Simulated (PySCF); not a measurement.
**HF/cc-pVDZ (density fitting) run of C2H5Al (AlH2(vinyl))**

Aim: the electrostatic solvation energy at fixed shape (ddCOSMO, ethanol) of C2H5Al (AlH2(vinyl)) at HF/cc-pVDZ (density fitting), from 2 runs. The job is set up through a Python script.

The calculation is run with PySCF 2.14.0.

5 further runs of the same task are left out: 2 that didn't finish, 3 set aside as unsound or not needed.

## (1) Starting point

C2H5Al: 8 atoms, total charge 0, spin state singlet. SMILES: `[H][Al]([H])[CH]=C`. The shape comes from GFN2-xTB, which is rough for such elements, and wasn't checked as a minimum.

Bond lengths: Al1–C4 1.981 Å, C4–C5 1.340 Å, Al1–H2 1.551 Å, Al1–H3 1.551 Å, C4–H6 1.097 Å, C5–H7 1.082 Å, C5–H8 1.084 Å. Angles: Al1–C4–C5 123.2°, Al1–C4–H6 122.3°, C5–C4–H6 114.5°, H2–Al1–C4 123.4°, H3–Al1–C4 123.4°, C4–C5–H7 121.7°, C4–C5–H8 123.3°, H2–Al1–H3 113.2°, H7–C5–H8 115.0°.

## (2) Energy and forces at HF/cc-pVDZ (density fitting)

The input, run.py:

```python
# AlH2(vinyl)
import pyscf.grad
from pyscf import gto

mol = gto.M(
    atom='''
Al
H 1 1.550732
H 1 1.550914 2 113.19933
C 1 1.981233 2 123.36331 3 -179.6175
C 4 1.339922 1 123.20194 2 92.9278
H 4 1.096792 5 114.45082 1 179.92525
H 5 1.081805 4 121.70372 6 179.98877
H 5 1.083704 7 115.03613 4 179.87134
''',
    max_memory=1860,
    verbose=3,
    basis='cc-pvdz',
)

calc0 = mol.RHF()
calc0 = calc0.density_fit()
calc0.kernel()

energy = calc0.e_tot
print(f'total energy: {energy:.8f} hartree')
grad = calc0.Gradients().kernel()
dip = calc0.dip_moment()
pop, q = calc0.mulliken_pop()
```

Command:

```bash
$ OMP_NUM_THREADS=1 python run.py
```

The program printed:

```text
converged SCF energy = -320.519885087502
total energy: -320.51988509 hartree
--------------- DFRHF gradients ---------------
         x                y                z
0 Al     0.0038804223    -0.0004685520     0.0059930180
1 H    -0.0113706302    -0.0002223590     0.0046205721
2 H     0.0086945850     0.0000693091    -0.0085502915
3 C     0.0053090353     0.0043984411     0.0070975482
4 C    -0.0050781443    -0.0092260293    -0.0066342844
5 H    -0.0023847030     0.0018192914    -0.0033789179
6 H    -0.0000003206     0.0045489304    -0.0006876123
7 H     0.0009497553    -0.0009190318     0.0015399680
----------------------------------------------
Dipole moment(X, Y, Z, Debye): -0.42549,  0.01140, -0.64031
 ** Mulliken pop  **
pop of  0 Al 1s           2.00003
pop of  0 Al 2s           2.00876
pop of  0 Al 3s           0.66419
pop of  0 Al 4s           0.22607
pop of  0 Al 2px          1.99934
pop of  0 Al 2py          2.00132
pop of  0 Al 2pz          1.99981
pop of  0 Al 3px          0.47352
pop of  0 Al 3py          0.00542
pop of  0 Al 3pz          0.47647
pop of  0 Al 4px          0.16473
pop of  0 Al 4py          0.00221
pop of  0 Al 4pz          0.13782
pop of  0 Al 3dxy         0.00292
pop of  0 Al 3dyz         0.00673
pop of  0 Al 3dz^2        0.08390
pop of  0 Al 3dxz         0.07697
pop of  0 Al 3dx2-y2      0.03620
pop of  1 H 1s            0.71676
pop of  1 H 2s            0.46807
pop of  1 H 2px           0.00850
pop of  1 H 2py           0.00000
pop of  1 H 2pz           0.00048
pop of  2 H 1s            0.71664
pop of  2 H 2s            0.46765
pop of  2 H 2px           0.00156
pop of  2 H 2py           0.00000
pop of  2 H 2pz           0.00741
pop of  3 C 1s            2.00402
pop of  3 C 2s            0.65322
pop of  3 C 3s            0.59623
pop of  3 C 2px           0.56839
pop of  3 C 2py           0.71054
pop of  3 C 2pz           0.66941
pop of  3 C 3px           0.41768
pop of  3 C 3py           0.29667
pop of  3 C 3pz           0.37896
pop of  3 C 3dxy          0.01148
pop of  3 C 3dyz          0.01464
pop of  3 C 3dz^2         0.00723
pop of  3 C 3dxz          0.00471
pop of  3 C 3dx2-y2       0.01054
pop of  4 C 1s            2.00395
pop of  4 C 2s            0.66177
pop of  4 C 3s            0.40478
pop of  4 C 2px           0.56602
pop of  4 C 2py           0.73683
pop of  4 C 2pz           0.64646
pop of  4 C 3px           0.39315
pop of  4 C 3py           0.23370
pop of  4 C 3pz           0.30220
pop of  4 C 3dxy          0.01110
pop of  4 C 3dyz          0.01612
pop of  4 C 3dz^2         0.01325
pop of  4 C 3dxz          0.00734
pop of  4 C 3dx2-y2       0.01654
pop of  5 H 1s            0.74948
pop of  5 H 2s            0.18065
pop of  5 H 2px           0.00669
pop of  5 H 2py           0.01648
pop of  5 H 2pz           0.00981
pop of  6 H 1s            0.76255
pop of  6 H 2s            0.17697
pop of  6 H 2px           0.00575
pop of  6 H 2py           0.01887
pop of  6 H 2pz           0.00731
pop of  7 H 1s            0.75518
pop of  7 H 2s            0.16769
pop of  7 H 2px           0.01036
pop of  7 H 2py           0.00439
pop of  7 H 2pz           0.01743
 ** Mulliken atomic charges  **
charge of    0Al =      0.63360
charge of    1H =     -0.19381
charge of    2H =     -0.19327
charge of    3C =     -0.34372
charge of    4C =     -0.01320
charge of    5H =      0.03690
charge of    6H =      0.02855
charge of    7H =      0.04495
```

It took 1.6 s on 1 thread of Arm Neoverse V1, shared host; peak memory 0.17 GiB.

## (3) Energy and forces at HF/cc-pVDZ (density fitting, ddCOSMO ethanol)

The input, run.py:

```python
import pyscf.grad
from pyscf import gto, scf, solvent

mol = gto.M(
    atom='''
Al
H 1 1.550732
H 1 1.550914 2 113.19933
C 1 1.981233 2 123.36331 3 -179.6175
C 4 1.339922 1 123.20194 2 92.9278
H 4 1.096792 5 114.45082 1 179.92525
H 5 1.081805 4 121.70372 6 179.98877
H 5 1.083704 7 115.03613 4 179.87134
''',
    verbose=3,
    charge=0,
    spin=0,
    max_memory=1860,
    basis='cc-pvdz',
)

mf = scf.RHF(mol)
mf = mf.density_fit()
mf = mf.ddCOSMO()
mf.with_solvent.eps = 24.852  # ethanol
mf.kernel()

e_tot = mf.e_tot
print('E(%s) = %.9f' % ('HF', e_tot))
grad = mf.Gradients().kernel()
mf.analyze()
```

Command:

```bash
$ OMP_NUM_THREADS=1 python run.py
```

The program printed:

```text
converged SCF energy = -320.526057797562
E(HF) = -320.526057798
--------------- ddCOSMODFRHF (+ddCOSMO) gradients ---------------
         x                y                z
0 Al     0.0049094692    -0.0009875337     0.0075909711
1 H    -0.0121519716    -0.0001305403     0.0040135980
2 H     0.0083764561     0.0000871118    -0.0094696530
3 C     0.0052847958     0.0036413938     0.0068832383
4 C    -0.0048341341    -0.0069440122    -0.0062042104
5 H    -0.0027616199     0.0013633004    -0.0040048464
6 H    -0.0000430387     0.0042298074    -0.0007555154
7 H     0.0012200432    -0.0012595273     0.0019464178
----------------------------------------------
**** MO energy ****
MO #1   energy= -58.4701795229474  occ= 2
MO #2   energy= -11.236825893301   occ= 2
MO #3   energy= -11.2140223645327  occ= 2
MO #4   energy= -4.88670411274825  occ= 2
MO #5   energy= -3.20187309479593  occ= 2
MO #6   energy= -3.19917307373774  occ= 2
MO #7   energy= -3.19869249402745  occ= 2
MO #8   energy= -1.01930988819015  occ= 2
MO #9   energy= -0.763492487440701 occ= 2
MO #10  energy= -0.621980815663343 occ= 2
MO #11  energy= -0.567014813933931 occ= 2
MO #12  energy= -0.526403368492298 occ= 2
MO #13  energy= -0.430022918121478 occ= 2
MO #14  energy= -0.41200523863399  occ= 2
MO #15  energy= -0.36618337338341  occ= 2
MO #16  energy= 0.0592034386285007 occ= 0
MO #17  energy= 0.138969385124452  occ= 0
MO #18  energy= 0.151425506416802  occ= 0
MO #19  energy= 0.178253656655324  occ= 0
MO #20  energy= 0.211595302333361  occ= 0
MO #21  energy= 0.22292747282706   occ= 0
MO #22  energy= 0.248706341274159  occ= 0
MO #23  energy= 0.298040298016618  occ= 0
MO #24  energy= 0.317014773814471  occ= 0
MO #25  energy= 0.370479464329623  occ= 0
MO #26  energy= 0.386376123191655  occ= 0
MO #27  energy= 0.414964093041572  occ= 0
MO #28  energy= 0.420417629138776  occ= 0
MO #29  energy= 0.445221307366976  occ= 0
MO #30  energy= 0.498281520243155  occ= 0
MO #31  energy= 0.534340850411241  occ= 0
MO #32  energy= 0.539953367579614  occ= 0
MO #33  energy= 0.604075433268848  occ= 0
MO #34  energy= 0.745538898876584  occ= 0
MO #35  energy= 0.764457710144406  occ= 0
MO #36  energy= 0.772700408804686  occ= 0
MO #37  energy= 0.827978301977591  occ= 0
MO #38  energy= 0.861954857976026  occ= 0
MO #39  energy= 0.913669625761249  occ= 0
MO #40  energy= 0.928180695954645  occ= 0
MO #41  energy= 0.98586616407504   occ= 0
MO #42  energy= 0.994760497574326  occ= 0
MO #43  energy= 1.03344991728886   occ= 0
MO #44  energy= 1.09129350569974   occ= 0
MO #45  energy= 1.21111288610528   occ= 0
MO #46  energy= 1.2551173597609    occ= 0
MO #47  energy= 1.28439044577681   occ= 0
MO #48  energy= 1.36620840942144   occ= 0
MO #49  energy= 1.42636782403427   occ= 0
MO #50  energy= 1.64264761824123   occ= 0
MO #51  energy= 1.6967097267229    occ= 0
MO #52  energy= 1.719304904443     occ= 0
MO #53  energy= 1.72952342149665   occ= 0
MO #54  energy= 1.74535550617398   occ= 0
MO #55  energy= 1.7747315248662    occ= 0
MO #56  energy= 1.88381222739218   occ= 0
MO #57  energy= 1.88464688445736   occ= 0
MO #58  energy= 1.93491828242209   occ= 0
MO #59  energy= 1.98310743981751   occ= 0
MO #60  energy= 1.9915983105411    occ= 0
MO #61  energy= 2.10341595363384   occ= 0
MO #62  energy= 2.14282315953468   occ= 0
MO #63  energy= 2.15399005794015   occ= 0
MO #64  energy= 2.20999261866188   occ= 0
MO #65  energy= 2.29170007831968   occ= 0
MO #66  energy= 2.31203463483392   occ= 0
MO #67  energy= 2.48205219920408   occ= 0
MO #68  energy= 2.62573110887957   occ= 0
MO #69  energy= 2.74807160480934   occ= 0
MO #70  energy= 2.96190587307556   occ= 0
MO #71  energy= 3.1192735804613    occ= 0
 ** Mulliken atomic charges  **
charge of    0Al =      0.71241
charge of    1H =     -0.21335
charge of    2H =     -0.21278
charge of    3C =     -0.37981
charge of    4C =     -0.17855
charge of    5H =      0.09387
charge of    6H =      0.08490
charge of    7H =      0.09332
Dipole moment(X, Y, Z, Debye): -0.50003, -0.01634, -0.75342
```

Run time: 9.6 s. Hardware: 1 thread of Arm Neoverse V1, shared host; peak memory 0.3 GiB.

## (4) What came out

At HF/cc-pVDZ (density fitting):

```
                                        quantity          value
                         gas phase: total energy  -320.51989 Eh
                        gas phase: dipole moment         0.77 D
                          gas phase: HOMO energy      -10.01 eV
                          gas phase: LUMO energy        1.24 eV
                        gas phase: HOMO–LUMO gap       11.25 eV
             gas phase: largest force on an atom     0.640 eV/Å
                  ddCOSMO, ethanol: total energy  -320.52606 Eh
                 ddCOSMO, ethanol: dipole moment         0.90 D
                   ddCOSMO, ethanol: HOMO energy       -9.96 eV
                   ddCOSMO, ethanol: LUMO energy        1.61 eV
                 ddCOSMO, ethanol: HOMO–LUMO gap       11.58 eV
    ddCOSMO, ethanol: solvent term in the energy   -17.2 kJ/mol
      ddCOSMO, ethanol: largest force on an atom     0.658 eV/Å
energy change from gas to solvent at fixed shape      -0.168 eV
```

The solvent model (ddCOSMO, ethanol) lowers the energy by 0.17 eV (−3.9 kcal/mol) at the same shape. It holds the electrostatic part alone, without cavity or dispersion terms. The largest force (ddCOSMO, ethanol) is 0.66 eV/Å: the shape isn't a stationary point for this species at this level. The largest force (gas phase) is 0.64 eV/Å: the shape isn't a stationary point for this species at this level.
